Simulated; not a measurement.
Input:

```yaml
crystal:
  periodic: [false, false, false]
  atoms:
    - { symbol: B, position_ang: [0.0, 0.0, 0.0] }
    - { symbol: O, position_ang: [0.0, 0.0, 1.41] }
    - { symbol: H, position_ang: [-0.9095, -0.2814, 1.7471] }
    - { symbol: H, position_ang: [1.0305, 0.0, -0.595] }
    - { symbol: H, position_ang: [-1.0305, 0.0, -0.595] }
basis:
  gaussian: { orbitals: def2-TZVP }
hamiltonian:
  xc: pbe
relax:
  f_tol: 0.02
  max_steps: 40
```

Run as:

```bash
$ dft run input.yaml --threads 1 --pin off --max-ram 2048MiB --backend cpu --events-out ev --progress --plain --runs-dir out
```

Hardware: 1 thread of Arm Neoverse V1, on a shared host.

Task: Roughly how long does this run take, and how much memory?

Result: 7.4 s, with a peak of 0.1 GiB, for 6 ionic steps.
